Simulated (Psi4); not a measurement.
# HCl (hydrogen chloride): HF/def2-QZVPP

What is the vertical electron affinity of HCl (hydrogen chloride) at HF/def2-QZVPP? Input form: a Python script.

The calculation is run with Psi4 1.11.

### Step 1. Starting point

HCl has 2 atoms, charge 0, and is taken as a singlet. SMILES: `Cl`. The coordinates come from a PBE0-D4/def2-TZVP relaxation.

Bond lengths: Cl1–H2 1.279 Å.

### Step 2. The energy at HF/def2-QZVPP

File calc.py:

```python
import psi4

psi4.set_memory(1600000000)
psi4.set_num_threads(1)
psi4.set_output_file('psi4.out', False)

geom = psi4.geometry("""
0 1
Cl     1.03179046    -0.33731611     0.53063510
H     -1.03179046     0.33731611    -0.53063510
units bohr
symmetry c1
""")

psi4.set_options({
    'basis': 'def2-QZVPP',
    'puream': True,
    'scf_type': 'pk',
})

result, w = psi4.energy('hf', molecule=geom, return_wfn=True)
print(f'hf energy: {result:.10f} Eh')
```

Started as:

```bash
python calc.py
```

psi4.out:

```text
[...]
  Running in c1 symmetry.
[...]
  Nuclear repulsion =    7.034776967508856
[...]
  Multiplicity = 1
[...]
  Nalpha       = 9
  Nbeta        = 9
[...]
    Number of basis functions: 100
[...]
   @RHF iter   1:  -460.09072098405244   -1.74020e-01   2.16373e-03 ADIIS/DIIS
[...]
   @RHF iter   7:  -460.11222425847967   -2.21330e-08   4.17160e-07 DIIS
[...]
    Orbital Energies [Eh]
    ---------------------
    Doubly Occupied:
       1A   -104.848811     2A    -10.574005     3A     -8.041297
       4A     -8.039450     5A     -8.039450     6A     -1.115876
       7A     -0.624880     8A     -0.476680     9A     -0.476680
[...]
  @RHF Final Energy:  -460.11222425847967
   => Energetics <=
    Nuclear Repulsion Energy =              7.0347769675088561
    One-Electron Energy =                -649.8197597549792590
    Two-Electron Energy =                 182.6727585289907552
    Total Energy =                       -460.1122242584796709
[...]
 Multipole Moments:
 ------------------------------------------------------------------------------------
     Multipole            Electronic (a.u.)      Nuclear  (a.u.)        Total (a.u.)
 ------------------------------------------------------------------------------------
 L = 1.  Multiply by 2.5417464519 to convert [e a0] to [Debye]
 Dipole X            :          0.0000000           -0.0000000            0.0000000
 Dipole Y            :         -0.0000000           -0.0000000           -0.0000000
 Dipole Z            :          0.7200283           -1.1980385           -0.4780102
 Magnitude           :                                                    0.4780102
[...]
```

The script printed:

```text
hf energy: -460.1122242585 Eh
```

It took 4.2 s on 1 thread of AMD EPYC 7B13 (Zen 3), shared host; peak memory 0.45 GiB.

### Step 3. The doublet anion, same level

File calc.py:

```python
import psi4

psi4.set_memory(1600000000)
psi4.set_num_threads(1)
psi4.set_output_file('psi4.out', False)

geom = psi4.geometry("""
-1 2
Cl     1.03179046    -0.33731611     0.53063510
H     -1.03179046     0.33731611    -0.53063510
units bohr
symmetry c1
""")

psi4.set_options({
    'basis': 'def2-QZVPP',
    'reference': 'uhf',
    'puream': True,
    'scf_type': 'pk',
    'maxiter': 100,
})

e_tot, wfn = psi4.energy('scf', return_wfn=True)
print(f'total energy {e_tot:.8f} hartree = {e_tot * 27.211386:.5f} eV')
```

Started as:

```bash
python calc.py
```

psi4.out:

```text
[...]
  Running in c1 symmetry.
[...]
  Nuclear repulsion =    7.034776967508856
[...]
  Multiplicity = 2
[...]
  Nalpha       = 10
  Nbeta        = 9
[...]
    Number of basis functions: 100
[...]
   @UHF iter   1:  -459.98737820139911   -7.06773e-02   2.58111e-03 DIIS/ADIIS
[...]
   @UHF iter   9:  -460.02485429945301   -4.32984e-08   4.98338e-07 DIIS
[...]
   @S^2 Observed:                7.526808753E-01
[...]
    Orbital Energies [Eh]
    ---------------------
    Alpha Occupied:
       1A   -104.599169     2A    -10.328041     3A     -7.795538
       4A     -7.791739     5A     -7.791739     6A     -0.885870
       7A     -0.391195     8A     -0.245989     9A     -0.245989
      10A      0.076943
    Alpha Virtual:
      11A      0.412555    12A      0.462766    13A      0.462766
      14A      0.491781    15A      0.665944    16A      0.665944
      17A      0.697375    18A      0.712517    19A      0.712517
      20A      0.887006    21A      1.060217    22A      1.060217
      23A      1.268022    24A      1.429588    25A      1.504471
[...]
  @UHF Final Energy:  -460.02485429945301
   => Energetics <=
    Nuclear Repulsion Energy =              7.0347769675088561
    One-Electron Energy =                -654.1124429149313073
    Two-Electron Energy =                 187.0528116479694631
    Total Energy =                       -460.0248542994530112
  UHF NO Occupations:
  HONO-2 :    8  A 1.9998748
  HONO-1 :    9  A 1.9989147
  HONO-0 :   10  A 1.0000000
  LUNO+0 :   11  A 0.0010853
  LUNO+1 :   12  A 0.0001252
[...]
 Multipole Moments:
 ------------------------------------------------------------------------------------
     Multipole            Electronic (a.u.)      Nuclear  (a.u.)        Total (a.u.)
 ------------------------------------------------------------------------------------
 L = 1.  Multiply by 2.5417464519 to convert [e a0] to [Debye]
 Dipole X            :          0.0000000           -0.0000000            0.0000000
 Dipole Y            :         -0.0000000           -0.0000000           -0.0000000
 Dipole Z            :          2.8892897           -1.1980385            1.6912512
 Magnitude           :                                                    1.6912512
[...]
```

Standard output:

```text
total energy -460.02485430 hartree = -12517.91388 eV
```

Wall time 4.8 s (1 thread of AMD EPYC 7B13 (Zen 3), shared host); peak memory 0.45 GiB.

### Step 4. Results

At HF/def2-QZVPP:

```
                                         quantity          value
                        singlet HCl: total energy  -460.11222 Eh
                       singlet HCl: dipole moment         1.21 D
                         singlet HCl: HOMO energy      -12.97 eV
                         singlet HCl: LUMO energy        2.62 eV
                       singlet HCl: HOMO–LUMO gap       15.60 eV
                      doublet anion: total energy  -460.02485 Eh
doublet anion: HOMO energy (highest over α and β)        2.09 eV
 doublet anion: LUMO energy (lowest over α and β)        9.11 eV
                              doublet anion: ⟨S²⟩          0.753
vertical electron affinity (to the doublet anion)      -2.377 eV
```

**Reading.** The anion lies 2.38 eV (55 kcal/mol) above the neutral: the electron isn't bound at this level, and such a value depends on the basis. Without diffuse functions anions come out too high. Hartree–Fock misses the correlation that binds many anions. The HOMO (doublet anion) lies at positive energy, 2.09 eV: the electron is unbound at this level or held by a compact basis; values depend on the basis.
